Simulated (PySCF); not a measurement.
Structure elucidation problem

The spectra below were simulated for a compound C$_{3}$H$_{6}$N$_{2}$.

1H NMR (600 MHz, computed): δ 2.79 (s, 6H).

13C{1H} NMR (computed): δ 122.3, 41.4.

Level of theory: NMR shieldings at PBE0/pcSseg-1/GIAO, B3LYP/pcJ-1 coupling constants (spin–dipole term only in couplings to heteroatoms), GFN2-xTB geometry, in PySCF 2.14 (relativity neglected, one computed conformer, gas phase, fast rotation and ring inversion assumed for equivalent nuclei).

References, each an isolated molecule treated in the same way: TMS for 1H and 13C.

Task: Which of these isomers gave the spectra?
A. C1=NNCC1
B. C=C/C=N/N
C. CN(C)C#N

Result: C. 

- Rings plus π bonds: 2 (no ring in the answer).
- 2 carbon signals for 3 carbons: some carbons are equivalent by symmetry or fast rotation.
- Carbon types of the structure: 1 × C, 2 × CH3, which accounts for all hydrogens.
- δC 122.3: nitrile carbon; this is the usual window of a C≡N carbon, which has no attached hydrogen.
- δC 41.4: methyl carbon bonded to N; the inductive effect lowers its shielding.
- δH 2.79: hydrogen on a methyl carbon bonded to N; its carbon carries N, which withdraws density.

The others: C=C/C=N/N would give 3 carbon signals, not 2; C1=NNCC1 would give 3 carbon signals, not 2.

Shifts are as computed. Against solution values, carbons near 30 ppm lie about +3 ppm off and those near 130 ppm about +5 ppm. Of 1211 compounds with measured shifts, 218 miss one by over three times the rms of a fit or turn the order of signals round; such compounds aren't used in these exercises.

Wall time of the runs with 11 atoms in the input: B3LYP/pcJ-1 indirect spin-spin coupling, 12 s; PBE0/pcSseg-1 NMR shielding (3 runs), 5.4 to 31 s each. They ran on one thread (processor not recorded). This isn't a like-for-like benchmark.
